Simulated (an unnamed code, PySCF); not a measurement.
Wanted: the gas-phase enthalpy of formation of Nc1ccsc1 at 298 K. Reaction (SMILES): Nc1ccsc1 [thiophen-3-amine] + 5 C (CH4) + S (H2S) -> 2 C=C (C2H4) [ethene] + CC (C2H6) [ethane] + CN (CH5N) [methanamine] + 2 CS (CH4S) [methanethiol]; bond separation energy.

Each molecule is optimised on its own at B3LYP-D3(BJ)/def2-TZVP (unnamed code), one conformer each, not searched for the lowest. Cores are frozen in the correlated levels unless marked. Open shells are spin-unrestricted. Spin-orbit coupling is left out. No relativistic terms. CBS(X,Y): correlation extrapolated as X^-3; Hartree-Fock from the larger set. [CCSD(T)-MP2]/basis is that difference in the basis named. Unstable Hartree-Fock reference: Nc1ccsc1. Thermal terms are rigid-rotor harmonic-oscillator values from B3LYP-D3(BJ) frequencies (PySCF) at 298.15 K and 1 atm. 1 Eh = 627.5095 kcal/mol. PBE is always shown; the other two functionals were drawn at random. The atomisation route leaves out scalar relativity and anharmonic zero-point terms, the atoms' spin-orbit terms, and in the frozen-core level the core correlation. Atomic data: G2/97 table in ASE.

Tabulated enthalpies of formation of the partners: C (CH4) -17.8 kcal/mol, ATcT 1.112; C=C (C2H4) 12.6 kcal/mol, ATcT 1.112; CC (C2H6) -20.0 kcal/mol, ATcT 1.112; CN (CH5N) -5.0 kcal/mol, ATcT 1.112; CS (CH4S) -5.5 kcal/mol, G2/97 table; S (H2S) -4.9 kcal/mol, G2/97 table. G2/97 and CRC values are older and not checked against later work.

| level | computed ΔH of the reaction (kcal/mol) | ΔHf by atomisation and measured atoms (kcal/mol) |
|---|---|---|
| PBE/def2-TZVPD (unnamed code) | 56.1 | -11.5 |
| B3LYP-D3(BJ)/def2-TZVPD (unnamed code + dftd3) | 51.7 | 28.3 |
| wB97M-V/def2-TZVPD (unnamed code) | 50.8 | 26.2 |
| RI-MP2/CBS(cc-pV(T+d)Z,cc-pV(Q+d)Z)+[CCSD(T)-MP2]/cc-pV(T+d)Z (unnamed code) | 51.2 | 33.6 |

**Question.** Derive ΔHf from the reaction at each level, and compare how far the levels part by the two routes.

**Answer.** 
The partners sum to 83.1 kcal/mol (products minus other reactants), so ΔHf = (83.1 - ΔH):
- PBE/def2-TZVPD: 27.0
- B3LYP-D3(BJ)/def2-TZVPD: 31.4
- wB97M-V/def2-TZVPD: 32.3
- RI-MP2/CBS(cc-pV(T+d)Z,cc-pV(Q+d)Z)+[CCSD(T)-MP2]/cc-pV(T+d)Z: 31.9
All levels span 5.3 kcal/mol by the reaction and 45.1 by atomisation; without PBE they span 0.9 and 7.4. The target has no sound value in the tables used.
